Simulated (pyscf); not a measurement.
Structures and frequencies: ωB97X-D3(BJ)/def2-SVP in PySCF. Correlated levels are frozen-core, on RHF or UHF. ΔMP2 is the change of the MP2 total energy from the triple- to the quadruple-zeta basis.

Task: Estimate the classical barrier height and the reaction energy of H₂P–SiH₂–PH₂ -> H₂Si=PH + PH₃ at CCSD(T)/def2-TZVPP + ΔMP2(QZVPP). The step runs on the singlet surface, breaks H–P, P–Si and forms H–P; take the reactant's lowest minimum found as zero.

Result: ΔE‡ = 62.1 kcal/mol, ΔE = +37.6 kcal/mol. Zero-point energy shifts the barrier by -2.4 kcal/mol. It is an elimination, with an imaginary mode of 1136i cm⁻¹. On the product side the descent ends in a complex (not fully relaxed), 7.2 kcal/mol under the separated species and 28.3 kcal/mol under the saddle at ωB97X-D3(BJ)/def2-TZVP. At the saddle there is also a short H–Si contact that neither side keeps. At ωB97X-D3(BJ)/def2-TZVP the barrier from the zero used here is 66.6 kcal/mol. The same reactants have a lower exit, to :HSi–PH₂ [singlet] + PH₃ (barrier +54.5 kcal/mol at ωB97M-D3(BJ)/def2-TZVP, against +63.3 kcal/mol here). This is the saddle that the search found; another between the same sides may lie lower. The CCSD(T) − MP2 part came from the unnamed code, without density fitting, on the same reference.
